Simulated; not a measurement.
Gas-phase electronic energies from the program, PBE0-D4/def2-TZVP geometries. CCSD(T)/CBS is the MP2 limit (def2-TZVPP, def2-QZVPP) plus CCSD(T) − MP2 in def2-TZVPP, frozen cores. This one scheme is used for every species. DFT in def2-TZVPP. One conformer a species, not always the lowest.

Reaction (substitution at a C–C bond): `CCCC(C)=O` + H–F → `CCF` + `CC(C)=O`

(1) Is it downhill or uphill in electronic energy at CCSD(T)/CBS, and by how much? (Estimate.)

(2) What do these levels give: r2SCAN-D4, PBE0-D4, HF/def2-TZVPP, MP2/def2-TZVPP, CCSD/def2-TZVPP, CCSD/CBS(def2)? (An estimate is asked.)

Largest T1 diagnostic among the species: 0.013.

## Answers

(1) The program gave: Uphill: ΔE = +0.42 eV.

(2) The calculation gave: r2SCAN-D4 0.24, PBE0-D4 0.32, HF/def2-TZVPP 0.05, MP2/def2-TZVPP 0.49, CCSD/def2-TZVPP 0.35, CCSD/CBS(def2) 0.38 eV.

The D4 term adds +0.14 eV with B3LYP and +0.08 eV with PBE0; it sums over pairs of atoms, weighted by their polarisabilities, and B3LYP, whose exchange is more repulsive, gets the larger term. From PBE to PBE0 (25 % exact exchange), in def2-TZVPP and without D4, ΔE moves by +0.05 eV.

B3LYP here is the variant with VWN-RPA as its local correlation; programs differ in this.

Wall times of runs on species here (2 to 10 atoms): CCSD(T)/def2-QZVPP single point, 0.75 s; PBE0-D4/def2-TZVP vibrational analysis (3 runs), 1.2 s to 2.3 min each. They ran on 2 threads (processor not recorded). The program was a development build.
